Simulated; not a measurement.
We consider cuprite Ag2O, described by r²SCAN (plane waves, PAW).

Numerical settings: plane-wave cutoff 600 eV, 12×12×12 k mesh, no spin polarisation, scalar-relativistic PAW data made under PBE.

Cell (relaxed at this level):

```
Ag2O
1.0
    4.75646     0.00000     0.00000
    0.00000     4.75646     0.00000
    0.00000     0.00000     4.75646
Ag O
4 2
Cartesian
  3.56734   1.18911   3.56734
  1.18911   3.56734   3.56734
  3.56734   3.56734   1.18911
  1.18911   1.18911   1.18911
  0.00000   0.00000   0.00000
  2.37823   2.37823   2.37823
```

**Question.** Estimate the Young modulus and Poisson ratio that the calculation returns.

**Answer.** 
* **Young modulus**: -13.8 GPa
* **Poisson ratio**: 0.528

The computed numbers hold no vibrational or temperature effects.
